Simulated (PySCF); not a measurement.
**Vertical ionisation from total energies**

System: F2, singlet, at a GFN2-xTB geometry. Level: CAMB3LYP/6-31G** (PySCF). Sums are taken with unrounded values, so a last digit can differ.

Total energies at one geometry, open shells unrestricted:

```
state                          E (Eh)
-------------------------  ----------
charge +0, multiplicity 1  -199.44798
charge +1, multiplicity 2  -198.87205
charge +0, multiplicity 3  -199.33211
```

The neutral's highest filled level lies at -12.63 eV.

Work out the vertical ionisation energy, the singlet-triplet gap and compare with the orbital energy.

IP = E(+1) - E(0) = 0.57593 Eh × 27.2114 eV/Eh = 15.67 eV. The triplet lies 0.11588 Eh = 3.15 eV above the singlet. The orbital estimate -ε(HOMO) = 12.63 eV lies 3.04 eV below this method's own energy difference; for the exact functional the two agree, and approximate functionals that lack full exact exchange at long range usually put the level too high; CAMB3LYP, a range-separated hybrid, has only part of it even there. All are values of this method in this basis, for the states on which the SCF converged; none is measured.
